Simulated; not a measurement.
input.yaml

```yaml
crystal:
  lattice:
    - [-1.9742443946, 1.9805260622, 1.599465475]
    - [1.9805260622, -1.9742443946, 1.599465475]
    - [1.9682539183, 1.9682539183, -1.5918510384]
  atoms:
    - { symbol: Pa, position: [0.0, 0.0, 0.0] }
hamiltonian:
  xc: r2scan
  pseudopotentials:
    kind: paw
    paw:
      Pa: "pseudopotentials/Pa.paw"
basis:
  ecutwfc: 500
  fft_grid_basis: typed
kpoints:
  mp_grid: { grid: [21, 21, 18], shift: [0, 0, 0] }
magnetization:
  spin_polarized: false
scf:
  occupations: { method: fermi_dirac, width: 0.1 }
```

and its output:

```
band count auto-derived: 16 (N_el = 13.0; filled up to band 7; 11 by the electrons, moments and atoms)
Engine: dft, x86_64-unknown-linux-gnu
Pseudopotentials: kind: paw
Pseudopotential: Pa, paw, valence charge 13, recommended cutoff 500 eV (meta_gga) 
Functional definition: r2SCAN
  parameter k0 = 0.174
  parameter k1 = 0.065
  parameter a1 = 4.9479
  exchange = r2scan_x(k0 = k0, k1 = k1, a1 = a1)
  correlation = r2scan_c
Crystal: 1 atoms, lattice volume = 24.940 Å³
Basis set: ecut = 500 eV, 637 PW (Γ), exchange–correlation on 96×96×96 points (64 copies of the dense FFT grid, shifted against one another)
Bands: 16, of which v1, the nominal top of the filled ones, is band 7 counted from 1 (6 counted from 0)
Symmetry: 4 space group operations
Space group: C2/m (ITA 12), of the structure as read, at distance tolerance 2.9e-5 Å
k-points: 2090 of 7938
Non-local potential: Pa, projectors of the file, l = 0: 3, l = 1: 2, l = 2: 2, l = 3: 3
PAW form: soft (Blöchl's): semilocal exchange-correlation on the pseudo side does not see the compensation charge
PAW frozen core: Pa, regenerated for the run's functional (the file was generated under x = pbe(κ = 0.804, μ = 0.2195149727645171), c = pbe(β = 0.06672455060314922))
PAW one-centre angular grid: Pa, 2702 points (default); XC on 160 Gauss nodes
Initial density: superposition of atomic densities (chi_scale 0.1, normalization cell)
Initial wavefunctions: pseudopotential atomic-orbital guess
Functional: x = r2scan, c = r2scan; τ floored in thin density (d = 2e-4 eV/Å³)
SCF iter   1: F=—  HF=-13658.178785 eV  |F-HF|=—  |Δ(HF+E_count)|=         —  Δρ=6.31e-2  dr2=1.20e0  dr2_τ=1.45e-2  ethr=3.10e-3  ⟨swp⟩=5.9  Hψ=174255  notcnv=0  defer=11
SCF iter   2: F=—  HF=-13657.767880 eV  |F-HF|=—  |Δ(HF+E_count)|=   4.11e-1  Δρ=3.62e-2  dr2=3.97e-1  dr2_τ=9.54e-3  ethr=3.10e-3  ⟨swp⟩=3.0  Hψ=75960  notcnv=0  defer=1870
SCF iter   3: F=—  HF=-13657.595520 eV  |F-HF|=—  |Δ(HF+E_count)|=   1.72e-1  Δρ=2.48e-3  dr2=8.49e-4  dr2_τ=7.28e-5  ethr=3.05e-3  ⟨swp⟩=2.5  Hψ=62868  notcnv=0  defer=1870
SCF iter   4: F=—  HF=-13657.605377 eV  |F-HF|=—  |Δ(HF+E_count)|=         —  Δρ=6.89e-3  dr2=4.31e-3  dr2_τ=8.01e-4  ethr=6.53e-6  ⟨swp⟩=2.3  Hψ=74206  notcnv=0  defer=1097
Mixer restart at iter 4: flushing history
iteration 4: the lowest order of the open f orbitals that was found in this iteration's bands is taken; no other order was found there
SCF iter   5: F=—  HF=-13657.608331 eV  |F-HF|=—  |Δ(HF+E_count)|=   2.95e-3  Δρ=1.84e-3  dr2=3.61e-4  dr2_τ=1.69e-5  ethr=6.53e-6  ⟨swp⟩=2.0  Hψ=64986  notcnv=0  defer=1097
SCF iter   6: F=—  HF=-13657.608379 eV  |F-HF|=—  |Δ(HF+E_count)|=         —  Δρ=1.40e-3  dr2=5.25e-4  dr2_τ=7.33e-6  ethr=2.78e-6  ⟨swp⟩=2.0  Hψ=47298  notcnv=0  defer=1085
Mixer restart at iter 6: flushing history
SCF iter   7: F=—  HF=-13657.605746 eV  |F-HF|=—  |Δ(HF+E_count)|=   2.63e-3  Δρ=6.02e-4  dr2=5.46e-5  dr2_τ=6.32e-6  ethr=2.78e-6  ⟨swp⟩=2.0  Hψ=55199  notcnv=0  defer=1084
SCF iter   8: F=—  HF=-13657.605732 eV  |F-HF|=—  |Δ(HF+E_count)|=   1.44e-5  Δρ=7.31e-4  dr2=1.40e-4  dr2_τ=1.50e-6  ethr=4.20e-7  ⟨swp⟩=2.0  Hψ=45871  notcnv=0  defer=1076
SCF iter   9: F=—  HF=-13657.605049 eV  |F-HF|=—  |Δ(HF+E_count)|=   6.83e-4  Δρ=3.54e-4  dr2=1.73e-5  dr2_τ=1.88e-6  ethr=4.20e-7  ⟨swp⟩=2.0  Hψ=49961  notcnv=0  defer=1076
SCF iter  10: F=—  HF=-13657.604523 eV  |F-HF|=—  |Δ(HF+E_count)|=   5.26e-4  Δρ=3.23e-5  dr2=1.76e-7  dr2_τ=3.22e-9  ethr=1.33e-7  ⟨swp⟩=3.3  Hψ=63984  notcnv=0  defer=1066
SCF iter  11: F=—  HF=-13657.604521 eV  |F-HF|=—  |Δ(HF+E_count)|=   1.79e-6  Δρ=7.55e-6  dr2=9.16e-9  dr2_τ=9.21e-11  ethr=1.36e-9  ⟨swp⟩=2.0  Hψ=50190  notcnv=0  defer=1050
SCF iter  12: F=-13657.604521 eV  HF=-13657.604521 eV  |F-HF|=5.82e-11  |Δ(HF+E_count)|=   4.77e-8  Δρ=2.02e-6  dr2=7.73e-10  dr2_τ=4.11e-11  ethr=7.04e-11  ⟨swp⟩=3.9  Hψ=121927  notcnv=0
SCF 1 converged in 12 iterations: F = -13657.604521 eV  dr2 = 7.73e-10
SCF converged after 12 iterations
Free energy (F): -13657.604521 eV
Harris-Foulkes:  -13657.604521 eV  (|F-HF|=5.82e-11)
Internal energy: -13657.535423 eV  (E = F + TS)
E sigma→0 (E₀):  -13657.569972 eV
Entropy (-TS):   -0.069098 eV (-69.098 meV/atom)
Fermi energy:    20.206441 eV
--- Per-component energies (eV) ---
  E_band       = 55.537861
  E_kinetic    = 251.643276
  E_local      = -281.441490  (includes V_loc(G=0)·N_el)
  E_nonlocal   = 185.990884
  E_hartree    = 91.655910
  E_xc         = -221.481098
  E_vxc        = -197.203903  (∫ρ·V_xc dr)
  E_paw        = -12483.464211  (= ΣΔE_a)
  E_vpaw       = -97.337229  (= ΣTr[D̂ρ^β])
  E_aug_tail   = 0.000002  (compensation charges beyond the density's cutoff)
  E_vtau       = 10.574008  (kinetic-family band-sum trace: ∫τ·v_τ [+ j·A + Jᵃ·Aᵃ] dr)
  E_ewald      = -1200.635639
  E_core_change = 0.196945  (= ΣΔE_core)
  E_smearing   = -0.069098  (= −TS)
  E_closure    = 0.000000  (closes the sum)
  Σ components = -13657.604521   (vs F -13657.604521, Δ=0.00e0)
--- Band table (eV; the first three rows and the last of 2090) ---
  k-point 0: bands = ["-22.9888", "2.8006", "2.8315", "3.3803", "15.3999", "19.7385", "19.7532", "19.9021", "20.9959", "22.2123", "22.2217", "22.8671", "23.3341", "23.3723", "23.7306", "23.7799"]
  k-point 1: bands = ["-22.9757", "2.6702", "2.8088", "3.3534", "15.5899", "19.5685", "19.7468", "20.1223", "21.0075", "22.2038", "22.2085", "22.8911", "22.9811", "23.3535", "23.7404", "24.2525"]
  k-point 2: bands = ["-22.9376", "2.2308", "2.8323", "3.2769", "16.0785", "19.4220", "19.7290", "20.4405", "21.0421", "22.1938", "22.2021", "22.5618", "22.9822", "23.3523", "23.6267", "25.0707"]
  k-point 2089: bands = ["-22.1467", "-0.1528", "-0.0966", "1.7016", "15.8350", "16.6069", "20.9621", "21.4273", "21.4492", "21.9309", "22.5370", "22.5455", "22.8137", "30.4293", "30.5930", "31.1809"]
```

Time and hardware: the run behind this took 60 s (wall time) on 4 threads (processor not recorded). The program was a development build.
